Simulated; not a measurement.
Basis-set extrapolation for C2H4FNS, SMILES `NC(=S)CF` (PBE0-D4/def2-TZVP geometry, frozen core). Multiplicity 1, RHF reference.

```json
{"": "HF", "def2-TZVPP": "-629.590326", "def2-QZVPP": "-629.611911"}
{"": "MP2 correlation", "def2-TZVPP": "-0.952848", "def2-QZVPP": "-1.029025"}
{"": "CCSD(T) correlation", "def2-TZVPP": "-1.025434", "def2-QZVPP": "not run"}
```

Energies in hartree. Use E(X) = E(∞) + A·exp(−7.88·√X) for Hartree–Fock and E(X) = E(∞) + B·X^(−2.97) for correlation, with X = 3 and 4, and add CCSD(T) minus MP2 of the smaller set to the MP2 limit.

**Question.** What is the CCSD(T) energy at the basis-set limit?

**Answer.** HF limit: -629.611911 + (-0.021585) × 0.13774 = -629.61488. MP2 limit: -1.029025 + (-0.076177) × 0.74074 = -1.08545. Higher-order term: -1.025434 − (-0.952848) = -0.07259. Total: -630.77292 hartree, 412.6 kJ/mol below CCSD(T)/def2-TZVPP.

Wall-clock times of runs on this molecule (9 atoms): PBE0-D4/def2-TZVPP single point, 3.8 s; PBE0-D4/def2-TZVP vibrational analysis, 3 min. They ran on 2 threads of Arm Neoverse V1. The hosts were shared, so the times are rough. The program was a development build.
